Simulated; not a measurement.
# One shape, several levels: quartet AlO

Wanted: a comparison of 6 runs (U-revPBE/6-31G, U-wB97X/6-31G, UB2PLYP/6-31G, UBLYP/6-31G, UHSE06/6-31G, UPBE/6-31G) of quartet AlO. 

The calculation is run with an electronic-structure code.

48 further runs of the same task are left out: 2 that didn't finish, 46 set aside as unsound or not needed.

## 1. The system as given

AlO: 2 atoms, total charge 0, spin state quartet. SMILES of the parent species: `[O]=[Al]`. The shape is that of a PBE0-D4/def2-TZVP optimisation. That shape belongs to the parent species and isn't relaxed for this state.

Bond lengths: O1–Al2 1.620 Å.

## 2. A single-point energy at U-revPBE/6-31G (run 1)

in.yaml reads:

```yaml
basis:
  gaussian:
    orbitals: 6-31G
crystal:
  periodic: [false, false, false]
  atoms:
    - symbol: O
      position_ang: [0.000000, -0.000000, -0.024920]
    - symbol: Al
      position_ang: [-0.000000, 0.000000, 1.594970]
magnetization:
  spin_polarized: true
  initial_magnetization: 3
hamiltonian:
  xc: {name: revPBE}
accuracy: high
```

Started as:

```sh
dft run in.yaml --threads 1 --pin off --max-ram 3480MiB --events-out events.jsonl --progress --plain --runs-dir runs
```

The log of the run:

```text
Warning: RAYON_NUM_THREADS=1 ignored (pool sized by the plan → 1); use --threads N
Functional definition: revPBE
  name "revPBE"
  parameter kappa = 1.245
  parameter beta = 0.06672455060314922
  exchange = pbe_x(kappa = kappa, mu = beta*pi^2/3)
  correlation = pbe_c(beta = beta)
414 factors; integrals over basis functions are off by at most 2.8e-9 eV
mean field evaluation 1: about -8632.3584 eV, gradient 2.4e1 eV
mean field evaluation 2: about -8589.3170 eV, gradient 8.5e1 eV
mean field evaluation 4: about -8635.1309 eV, gradient 4.4e0 eV
mean field evaluation 8: about -8635.2445 eV, gradient 1.2e-1 eV
mean field evaluation 16: about -8635.2447 eV, gradient 3.9e-6 eV
mean field evaluation 32: about -8634.8300 eV, gradient 2.5e0 eV
mean field evaluation 64: about -8635.1827 eV, gradient 5.3e-1 eV
mean field -8635.24465716 eV, -317.3393879714 hartree, gradient 7.2e-8 eV, S^2 3.751022; 6 other end points of the search recorded, 0 dependent functions left out
reference -8635.24466060 eV, -317.3393880981 hartree; 12, 9 occupied and 10, 13 virtual orbitals, 414 factors
Total energy: -8635.24466060 eV, -317.3393880981 hartree
```

Run time: 2.6 s. Hardware: 1 thread of Intel Xeon Platinum 8488C (Sapphire Rapids), shared host; peak memory 0.12 GiB.

## 3. A single-point energy at U-wB97X/6-31G (run 2)

run.yaml reads:

```yaml
crystal:
  periodic: [false, false, false]
  atoms:
    - {symbol: O, position_ang: [0.000000, -0.000000, -0.024920]}
    - {symbol: Al, position_ang: [-0.000000, 0.000000, 1.594970]}
basis:
  gaussian:
    orbitals: 6-31G
hamiltonian:
  xc: {name: wB97X}
accuracy: high
magnetization:
  spin_polarized: true
  initial_magnetization: 3
```

Started as:

```sh
dft run run.yaml --threads 1 --pin off --max-ram 3480MiB --events-out events.jsonl --progress --plain --runs-dir runs
```

The log of the run, cut to the lines that bear on the results:

```text
Warning: RAYON_NUM_THREADS=1 ignored (pool sized by the plan → 1); use --threads N
Functional definition: wB97X
  name "wB97X"
[...]
      + exact_x_lr(omega)
[...]
      + integral(e_c_pw_opposite_spin*poly(b97_u_opposite, 1, cos1, cos2, cos3, cos4))
414 factors; integrals over basis functions are off by at most 2.8e-9 eV
159 factors; integrals over basis functions are off by at most 1.4e-9 eV
[...]
mean field -8636.17355744 eV, -317.3735244274 hartree, gradient 9.6e-9 eV, S^2 3.752920; 4 other end points of the search recorded, 0 dependent functions left out
reference -8636.17355680 eV, -317.3735244036 hartree; 12, 9 occupied and 10, 13 virtual orbitals, 414 factors
Total energy: -8636.17355680 eV, -317.3735244036 hartree
```

Run time: 13 s. Hardware: 1 thread of Intel Xeon Platinum 8488C (Sapphire Rapids), shared host; peak memory 0.32 GiB.

Run 3 isn't shown in full; the table further down has it.

## 4. The energy at UBLYP/6-31G (run 4)

molecule.yaml reads:

```yaml
crystal:
  periodic: [false, false, false]
  atoms:
    - {symbol: O, position_ang: [0.000000, -0.000000, -0.024920]}
    - {symbol: Al, position_ang: [-0.000000, 0.000000, 1.594970]}
basis:
  gaussian:
    orbitals: 6-31G
magnetization:
  spin_polarized: true
  initial_magnetization: 3
hamiltonian:
  xc: {name: BLYP}
accuracy: high
```

Started as:

```sh
dft run molecule.yaml --threads 1 --pin off --max-ram 3480MiB --events-out events.jsonl --progress --plain --runs-dir runs
```

The log of the run:

```text
Warning: RAYON_NUM_THREADS=1 ignored (pool sized by the plan → 1); use --threads N
Functional definition: BLYP
  name "BLYP"
  parameter beta = 0.0042
  parameter a = 0.04918
  parameter b = 0.132
  parameter c = 0.2533
  parameter d = 0.349
  exchange = b88_x(beta = beta)
  correlation = lyp_c(a = a, b = b, c = c, d = d)
414 factors; integrals over basis functions are off by at most 2.8e-9 eV
mean field evaluation 1: about -8633.9483 eV, gradient 2.6e1 eV
mean field evaluation 2: about -8588.0806 eV, gradient 8.8e1 eV
mean field evaluation 4: about -8636.9305 eV, gradient 5.3e0 eV
mean field evaluation 8: about -8637.0971 eV, gradient 1.3e-1 eV
mean field evaluation 16: about -8637.0973 eV, gradient 6.6e-6 eV
mean field evaluation 32: about -8636.7789 eV, gradient 5.7e-5 eV
mean field evaluation 64: about -8636.8334 eV, gradient 3.8e-1 eV
mean field -8637.09728130 eV, -317.4074706531 hartree, gradient 7.4e-9 eV, S^2 3.751334; 8 other end points of the search recorded, 0 dependent functions left out
reference -8637.09731694 eV, -317.4074719626 hartree; 12, 9 occupied and 10, 13 virtual orbitals, 414 factors
Total energy: -8637.09731694 eV, -317.4074719626 hartree
```

Run time: 2.9 s. Hardware: 1 thread of Intel Xeon Platinum 8488C (Sapphire Rapids), shared host; peak memory 0.13 GiB.

Run 5 isn't shown in full; the table further down has it.

## 5. A single-point energy at UPBE/6-31G (run 6)

Edit molecule.yaml of step 4 so:

```diff
@@ -8,2 +8,3 @@
     orbitals: 6-31G
+accuracy: high
 magnetization:
@@ -12,3 +13,2 @@
 hamiltonian:
-  xc: {name: BLYP}
-accuracy: high
+  xc: {name: PBE}
```

Started as:

```sh
dft run molecule.yaml --threads 1 --pin off --max-ram 3480MiB --events-out events.jsonl --progress --plain --runs-dir runs
```

The log of the run:

```text
Warning: RAYON_NUM_THREADS=1 ignored (pool sized by the plan → 1); use --threads N
Functional definition: PBE
  name "PBE"
  parameter kappa = 0.804
  parameter beta = 0.06672455060314922
  exchange = pbe_x(kappa = kappa, mu = beta*pi^2/3)
  correlation = pbe_c(beta = beta)
414 factors; integrals over basis functions are off by at most 2.8e-9 eV
mean field evaluation 1: about -8628.4457 eV, gradient 2.5e1 eV
mean field evaluation 2: about -8585.9695 eV, gradient 8.5e1 eV
mean field evaluation 4: about -8631.2589 eV, gradient 4.6e0 eV
mean field evaluation 8: about -8631.3807 eV, gradient 1.3e-1 eV
mean field evaluation 16: about -8631.3809 eV, gradient 3.9e-6 eV
mean field evaluation 32: about -8630.9695 eV, gradient 2.4e0 eV
mean field evaluation 64: about -8631.3187 eV, gradient 5.3e-1 eV
mean field -8631.38089551 eV, -317.1973973497 hartree, gradient 6.5e-8 eV, S^2 3.750940; 8 other end points of the search recorded, 0 dependent functions left out
reference -8631.38089828 eV, -317.1973974517 hartree; 12, 9 occupied and 10, 13 virtual orbitals, 414 factors
Total energy: -8631.38089828 eV, -317.1973974517 hartree
```

Wall time 2.8 s (1 thread of Intel Xeon Platinum 8488C (Sapphire Rapids), shared host); peak memory 0.12 GiB.

## 6. All runs side by side

```csv
run,level,frozen core orbitals,energy (Eh),⟨S²⟩,wall time
1,U-revPBE/6-31G,–,-317.339388,3.751,2.6 s
2,U-wB97X/6-31G,–,-317.373524,3.753,13 s
3,UB2PLYP/6-31G,6,-317.211305,3.753,3.9 s
4,UBLYP/6-31G,–,-317.407472,3.751,2.9 s
5,UHSE06/6-31G,–,-317.212857,3.752,4.5 s
6,UPBE/6-31G,–,-317.197397,3.751,2.8 s
```

## 7. Outcome

```
           quantity          value
run 6: total energy  -317.19740 Eh
        run 6: ⟨S²⟩          3.751
```

**Reading.** Totals of different functionals can't be ranked against each other. All runs together took 29 s, the longest 13 s.
